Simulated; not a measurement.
Nudged elastic band run: BH7SSi

Input file:

```yaml
crystal:
  periodic: [false, false, false]
  atoms:
    - { symbol: B, position_ang: [-0.174032, -1.000085, 0.062413] }
    - { symbol: Si, position_ang: [1.195178, 0.382172, -0.517742] }
    - { symbol: H, position_ang: [-0.667064, -1.666583, -0.843037] }
    - { symbol: H, position_ang: [0.13998, -1.685127, 1.031765] }
    - { symbol: H, position_ang: [-2.091946, 0.870673, -0.137315] }
    - { symbol: S, position_ang: [-1.813925, -0.107386, 0.780634] }
    - { symbol: H, position_ang: [0.664047, 1.306064, -1.600423] }
    - { symbol: H, position_ang: [1.604859, 1.311195, 0.61235] }
    - { symbol: H, position_ang: [2.468949, -0.224086, -1.058069] }
    - { symbol: H, position_ang: [-1.326147, 0.813264, 1.669525] }
basis:
  gaussian: { orbitals: def2-SVP }
hamiltonian:
  xc: revpbe
neb:
  order_check: false
  images: 7
  f_tol: 0.05
  max_iterations: 60
  initial_path: linear
  final_atoms:
    - { symbol: B, position_ang: [-1.58510143, -1.84281314, 0.92606179] }
    - { symbol: Si, position_ang: [1.92059722, 1.47920713, -1.23919322] }
    - { symbol: H, position_ang: [-1.53620794, -2.39566222, -0.15292204] }
    - { symbol: H, position_ang: [-0.7202422, -1.96048032, 1.76633079] }
    - { symbol: H, position_ang: [0.64458435, 0.85615999, -0.74462211] }
    - { symbol: S, position_ang: [-3.0222555, -0.82082379, 1.19742032] }
    - { symbol: H, position_ang: [1.59958846, 2.54787085, -2.24793575] }
    - { symbol: H, position_ang: [2.66152003, 2.09027868, -0.08133912] }
    - { symbol: H, position_ang: [2.77886067, 0.42435953, -1.88182083] }
    - { symbol: H, position_ang: [-2.74144466, -0.3779957, 2.45812116] }
```

Run as:

```bash
$ dft run input.yaml --threads 2 --pin off --max-ram 3072MiB --backend cpu --events-out ev --progress --plain --runs-dir out
```

Output, in part (warnings, iteration lines, the closing report on the highest movable image, with atoms numbered from 0):

```
NEB end point (image 0): max|allowed force component| = 1.311e-2 eV/Å (the criterion of neb.relax_end_points is 1.000e-2)
NEB end point (image 8): max|allowed force component| = 2.610e-2 eV/Å (the criterion of neb.relax_end_points is 1.000e-2)
NEB iter   1: max|band force component| = 3.358e0 eV/Å  barrier→ = 3.4188 eV  barrier← = 3.9187 eV  Δτ_max = 0.2000 Å  (267 SCF iters)
NEB iter   2: max|band force component| = 2.683e0 eV/Å  barrier→ = 2.4134 eV  barrier← = 2.9132 eV  Δτ_max = 0.2000 Å  (216 SCF iters)
NEB iter   3: max|band force component| = 2.149e0 eV/Å  barrier→ = 1.7921 eV  barrier← = 2.2919 eV  Δτ_max = 0.2000 Å  (196 SCF iters)
NEB iter   4: max|band force component| = 1.430e0 eV/Å  barrier→ = 1.1860 eV  barrier← = 1.6859 eV  Δτ_max = 0.2000 Å  (189 SCF iters)
NEB iter   5: max|band force component| = 1.302e0 eV/Å  barrier→ = 0.7447 eV  barrier← = 1.2445 eV  Δτ_max = 0.2000 Å  (193 SCF iters)
NEB iter   6: max|band force component| = 8.909e-1 eV/Å  barrier→ = 0.6694 eV  barrier← = 1.1692 eV  Δτ_max = 0.1998 Å  (187 SCF iters)
NEB iter   7: max|band force component| = 1.004e0 eV/Å  barrier→ = 0.6235 eV  barrier← = 1.1234 eV  Δτ_max = 0.0988 Å  (181 SCF iters)
NEB iter   8: max|band force component| = 4.779e-1 eV/Å  barrier→ = 0.6129 eV  barrier← = 1.1127 eV  CI = image 2  Δτ_max = 0.0711 Å  (183 SCF iters)
NEB iter   9: max|band force component| = 1.758e-1 eV/Å  barrier→ = 0.6251 eV  barrier← = 1.1249 eV  CI = image 2  Δτ_max = 0.1995 Å  (190 SCF iters)
NEB iter  10: max|band force component| = 2.015e0 eV/Å  barrier→ = 0.6282 eV  barrier← = 1.1280 eV  CI = image 2  Δτ_max = 0.0989 Å  (193 SCF iters)
NEB iter  11: max|band force component| = 8.497e-1 eV/Å  barrier→ = 0.6283 eV  barrier← = 1.1282 eV  CI = image 2  Δτ_max = 0.1986 Å  (188 SCF iters)
NEB iter  12: max|band force component| = 1.235e-1 eV/Å  barrier→ = 0.6283 eV  barrier← = 1.1281 eV  CI = image 2  Δτ_max = 0.2000 Å  (196 SCF iters)
NEB iter  13: max|band force component| = 6.945e-1 eV/Å  barrier→ = 0.6280 eV  barrier← = 1.1278 eV  CI = image 2  Δτ_max = 0.0930 Å  (189 SCF iters)
NEB iter  14: max|band force component| = 1.361e-1 eV/Å  barrier→ = 0.6278 eV  barrier← = 1.1277 eV  CI = image 2  Δτ_max = 0.0736 Å  (190 SCF iters)
NEB iter  15: max|band force component| = 5.770e-2 eV/Å  barrier→ = 0.6277 eV  barrier← = 1.1276 eV  CI = image 2  Δτ_max = 0.0998 Å  (183 SCF iters)
NEB iter  16: max|band force component| = 1.641e-1 eV/Å  barrier→ = 0.6276 eV  barrier← = 1.1275 eV  CI = image 2  Δτ_max = 0.0498 Å  (182 SCF iters)
NEB iter  17: max|band force component| = 3.995e-2 eV/Å  barrier→ = 0.6276 eV  barrier← = 1.1275 eV  CI = image 2  Δτ_max = 0.0164 Å  (322 SCF iters)
NEB iter  18: max|band force component| = 3.995e-2 eV/Å  barrier→ = 0.6277 eV  barrier← = 1.1275 eV  CI = image 2  Δτ_max = 0.0000 Å  (53 SCF iters)
Total energy: -19491.71578674 eV, -716.3073432031 hartree
Atom 0 at    -0.193908    -0.929157     0.094627 Å, force    -0.007582     0.011724    -0.002143 eV/Å
Atom 1 at     1.046133     0.556523    -0.655183 Å, force     0.002715    -0.003973    -0.001995 eV/Å
Atom 2 at    -0.631044    -1.630764    -0.802074 Å, force     0.003715     0.002014    -0.000971 eV/Å
Atom 3 at     0.319408    -1.447545     1.069683 Å, force     0.001141     0.001398     0.000942 eV/Å
Atom 4 at    -1.060080     0.466760     0.072119 Å, force    -0.016007    -0.015895     0.015587 eV/Å
Atom 5 at    -2.106709    -0.168902     0.840175 Å, force     0.016338     0.007785    -0.012883 eV/Å
Atom 6 at     0.474817     1.406609    -1.768976 Å, force    -0.001932    -0.001885     0.001852 eV/Å
Atom 7 at     1.562234     1.516306     0.392880 Å, force    -0.001590    -0.001737     0.001394 eV/Å
Atom 8 at     2.227911    -0.195481    -1.219000 Å, force     0.002241    -0.000827    -0.001439 eV/Å
Atom 9 at    -1.638862     0.425752     1.975849 Å, force     0.000961     0.001395    -0.000344 eV/Å
Dipole moment:    -0.311646     0.201713     0.302538 e Å
```

The run converged. The band force fell under the threshold earlier too, but the program's further tests of the path sent the band on. Another band between the same ends (7 images) ends at a top of the same energy, where a vibrational analysis finds 1 clearly imaginary mode. The orbitals stay closed-shell, which can raise the energy where a bond breaks towards radicals; this wasn't checked here.

Final band (atoms are numbered from 1 in the order of the input):

```csv
image,path coordinate (Å),energy (eV),B1–Si2 (Å),H5–S6 (Å),Si2–H5 (Å)
0,0.00,0.00,2.03,1.37,3.34
1,0.78,0.18,2.04,1.36,2.79
2,1.57,0.63,2.08,1.45,2.23
3,2.55,-0.01,2.50,2.28,1.59
4,3.54,-0.33,3.17,2.82,1.52
5,4.52,-0.46,3.74,3.46,1.50
6,5.51,-0.50,4.37,4.07,1.50
7,6.50,-0.50,4.82,3.98,1.50
8,7.48,-0.50,5.29,4.48,1.50
```

The run took 2.2 min on 2 threads of Arm Neoverse V2, on a shared host, peak memory 0.12 GiB.
